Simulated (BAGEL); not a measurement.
**C3H4ClO+ (SMILES CC(Cl)C#[O+]): B3LYP/def2-SVP (density fitting with qzvpp-jkfit)**

Aim: the energy change on altering one bond length of C3H4ClO+ at B3LYP/def2-SVP (density fitting with qzvpp-jkfit), from 2 runs. 

The results are computed with BAGEL 1.2.2.

## Step 1: The molecule

C3H4ClO+ has 9 atoms, charge +1, and is taken as a singlet. As SMILES, `CC(Cl)C#[O+]`. The coordinates come from a GFN2-xTB relaxation.

Bond lengths: C1–C2 1.521 Å, C2–Cl3 1.864 Å, C2–C4 1.401 Å, C4–O5 1.119 Å, C1–H6 1.086 Å, C1–H7 1.087 Å, C1–H8 1.089 Å, C2–H9 1.098 Å. Some angles: C1–C2–Cl3 114.1°, C1–C2–C4 116.6°, Cl3–C2–C4 89.6°, C2–C4–O5 176.5°, C1–C2–H9 112.1°, Cl3–C2–H9 108.8°, C4–C2–H9 113.6°, C2–C1–H6 111.9°, C2–C1–H7 108.9°, C2–C1–H8 109.6°.

## Step 2: The energy at B3LYP/def2-SVP (density fitting with qzvpp-jkfit)

Contents of job.json:

```json
{ "bagel" : [

{
  "title" : "molecule",
  "basis" : "svp",
  "df_basis" : "qzvpp-jkfit",
  "angstrom" : true,
  "geometry" : [
    { "atom" : "C", "xyz" : [   -0.361500,   -0.305420,    0.974450 ] },
    { "atom" : "C", "xyz" : [    0.165590,   -0.279860,   -0.452090 ] },
    { "atom" : "Cl", "xyz" : [    2.003730,    0.001050,   -0.579660 ] },
    { "atom" : "C", "xyz" : [   -0.054490,    0.895770,   -1.181130 ] },
    { "atom" : "O", "xyz" : [   -0.178570,    1.863470,   -1.729630 ] },
    { "atom" : "H", "xyz" : [   -0.095840,    0.594820,    1.521350 ] },
    { "atom" : "H", "xyz" : [    0.058050,   -1.166500,    1.489220 ] },
    { "atom" : "H", "xyz" : [   -1.445310,   -0.409690,    0.961510 ] },
    { "atom" : "H", "xyz" : [   -0.091650,   -1.193650,   -1.004020 ] }
  ]
},
{ "title" : "ks", "xc_func" : "b3lyp", "charge" : 1 },
{ "title" : "print", "file" : "orbitals.molden", "orbitals" : true }

]}
```

Started as:

```console
BAGEL_NUM_THREADS=1 BAGEL job.json > job.out
```

Output:

```text
* using 1 threads per process

  ===============================================================
  ===============================================================

  *** Geometry ***

  { "atom" : "C", "xyz" : [     -0.683136,     -0.577160,      1.841444 ] },
  { "atom" : "C", "xyz" : [      0.312920,     -0.528859,     -0.854326 ] },
  { "atom" : "Cl", "xyz" : [      3.786501,      0.001984,     -1.095399 ] },
  { "atom" : "C", "xyz" : [     -0.102971,      1.692760,     -2.232012 ] },
  { "atom" : "O", "xyz" : [     -0.337448,      3.521448,     -3.268527 ] },
  { "atom" : "H", "xyz" : [     -0.181111,      1.124047,      2.874935 ] },
  { "atom" : "H", "xyz" : [      0.109699,     -2.204366,      2.814218 ] },
  { "atom" : "H", "xyz" : [     -2.731240,     -0.774202,      1.816991 ] },
  { "atom" : "H", "xyz" : [     -0.173193,     -2.255672,     -1.897323 ] },

  Number of auxiliary basis functions:      502

  Since a DF basis is specified, we compute 2- and 3-index integrals:
    o Being stored without compression. Storage requirement is 0.035 GB

  Number of basis functions:       94
  Number of electrons      :       47

    * METHOD: MOLECULE                             0.26

  *** Kohn-Sham DFT ***

    * Removing 18205 points whose weight is below 1.00e-10
    * Grid points: 115949

  === Nuclear Repulsion ===
   208.6520298110

       - DIIS with orbital gradients will be used.

  === KS iteration (b3lyp / svp) ===
      0       -611.22066011          0.13074816           0.46
      1       -548.05809979          0.19321677           0.45
      2       -561.41493334          0.16402116           0.44
      3       -621.66956341          0.16578985           0.45
      4       -647.05383044          0.07551636           0.45
      5       -650.49105244          0.04241339           0.45
      6       -651.30941895          0.02093085           0.44
      7       -651.26359852          0.02309277           0.43
      8       -651.50247058          0.00743857           0.44
      9       -651.53858834          0.00126367           0.44
     10       -651.53926860          0.00061066           0.44
     11       -651.53947986          0.00014357           0.43
     12       -651.53949287          0.00004747           0.44
     13       -651.53949385          0.00002805           0.44
     14       -651.53949394          0.00002588           0.44
     15       -651.53949430          0.00000652           0.44
     16       -651.53949432          0.00000243           0.44
     17       -651.53949432          0.00000131           0.44
     18       -651.53949432          0.00000042           0.44
     19       -651.53949432          0.00000018           0.44
     20       -651.53949432          0.00000017           0.45
     21       -651.53949432          0.00000005           0.44
     22       -651.53949432          0.00000003           0.44
     23       -651.53949432          0.00000001           0.44
    * SCF iteration converged.

    * Permanent dipole moment:
           (    1.199646,     0.398989,    -0.101787) a.u.

    * METHOD: KS                                  11.28

    * METHOD: PRINT                                0.02

  ===============================================================
```

Wall time 12 s (1 thread of Arm Neoverse V1, shared host); peak memory 0.51 GiB.

## Step 3: The distorted shape

Contents of dft.json:

```json
{ "bagel": [

{
  "title": "molecule",
  "basis": "svp",
  "df_basis": "qzvpp-jkfit",
  "angstrom": "true",
  "geometry": [
    { "atom": "C", "xyz": [   -0.328494,   -0.481733,    1.083786 ] },
    { "atom": "C", "xyz": [    0.198596,   -0.456173,   -0.342754 ] },
    { "atom": "Cl", "xyz": [    2.036736,   -0.175263,   -0.470324 ] },
    { "atom": "C", "xyz": [   -0.054490,    0.895770,   -1.181130 ] },
    { "atom": "O", "xyz": [   -0.178570,    1.863470,   -1.729630 ] },
    { "atom": "H", "xyz": [   -0.062834,    0.418507,    1.630686 ] },
    { "atom": "H", "xyz": [    0.091056,   -1.342813,    1.598556 ] },
    { "atom": "H", "xyz": [   -1.412304,   -0.586003,    1.070846 ] },
    { "atom": "H", "xyz": [   -0.058644,   -1.369963,   -0.894684 ] }
  ]
},
{
  "title": "ks",
  "xc_func": "b3lyp",
  "charge": 1
},
{
  "title": "print",
  "file": "orbitals.molden",
  "orbitals": "true"
}

]}
```

Started as:

```console
BAGEL_NUM_THREADS=1 BAGEL dft.json > dft.out
```

Output:

```text
* using 1 threads per process

  ===============================================================
  ===============================================================

  *** Geometry ***

  { "atom" : "C", "xyz" : [     -0.620764,     -0.910343,      2.048059 ] },
  { "atom" : "C", "xyz" : [      0.375292,     -0.862042,     -0.647711 ] },
  { "atom" : "Cl", "xyz" : [      3.848873,     -0.331199,     -0.888784 ] },
  { "atom" : "C", "xyz" : [     -0.102971,      1.692760,     -2.232012 ] },
  { "atom" : "O", "xyz" : [     -0.337448,      3.521448,     -3.268527 ] },
  { "atom" : "H", "xyz" : [     -0.118739,      0.790864,      3.081550 ] },
  { "atom" : "H", "xyz" : [      0.172071,     -2.537549,      3.020833 ] },
  { "atom" : "H", "xyz" : [     -2.668868,     -1.107385,      2.023606 ] },
  { "atom" : "H", "xyz" : [     -0.110821,     -2.588855,     -1.690708 ] },

  Number of auxiliary basis functions:      502

  Since a DF basis is specified, we compute 2- and 3-index integrals:
    o Being stored without compression. Storage requirement is 0.035 GB

  Number of basis functions:       94
  Number of electrons      :       47

    * METHOD: MOLECULE                             0.26

  *** Kohn-Sham DFT ***

    * Removing 17766 points whose weight is below 1.00e-10
    * Grid points: 116388

  === Nuclear Repulsion ===
   202.2153739882

       - DIIS with orbital gradients will be used.

  === KS iteration (b3lyp / svp) ===
      0       -607.35554965          0.12228228           0.45
      1       -575.88928552          0.22227996           0.44
      2       -611.04096121          0.13015615           0.44
      3       -599.03177142          0.14878168           0.44
      4       -640.35337102          0.09221526           0.44
      5       -651.15288701          0.02367421           0.44
      6       -650.51262903          0.04111742           0.44
      7       -651.50223879          0.00636640           0.44
      8       -651.48500279          0.00927513           0.44
      9       -651.52961294          0.00189650           0.44
     10       -651.53115757          0.00096214           0.44
     11       -651.53183589          0.00015646           0.44
     12       -651.53185695          0.00002162           0.44
     13       -651.53185715          0.00000993           0.44
     14       -651.53185717          0.00001076           0.44
     15       -651.53185723          0.00000192           0.44
     16       -651.53185723          0.00000027           0.43
     17       -651.53185723          0.00000009           0.44
     18       -651.53185723          0.00000003           0.45
     19       -651.53185723          0.00000001           0.45
     20       -651.53185723          0.00000001           0.45
    * SCF iteration converged.

    * Permanent dipole moment:
           (    1.290519,     0.271125,    -0.036801) a.u.

    * METHOD: KS                                  10.00

    * METHOD: PRINT                                0.02

  ===============================================================
```

It took 11 s on 1 thread of Arm Neoverse V1, shared host; peak memory 0.51 GiB.

## Step 4: Results

Level: B3LYP/def2-SVP (density fitting with qzvpp-jkfit).

```
                                                         quantity          value
                                        first shape: total energy  -651.53949 Eh
                                         first shape: HOMO energy      -14.53 eV
                                         first shape: LUMO energy       -8.51 eV
                                       first shape: HOMO–LUMO gap        6.03 eV
                                    distorted shape: total energy  -651.53186 Eh
                                     distorted shape: HOMO energy      -14.26 eV
                                     distorted shape: LUMO energy       -8.48 eV
                                   distorted shape: HOMO–LUMO gap        5.78 eV
energy change with the C2–C4 bond stretched from 1.401 to 1.611 Å       0.208 eV
```

With the C2–C4 bond stretched from 1.401 to 1.611 Å the energy rises by 0.21 eV (4.8 kcal/mol). The first shape isn't relaxed at this level, so the change isn't measured from a minimum.
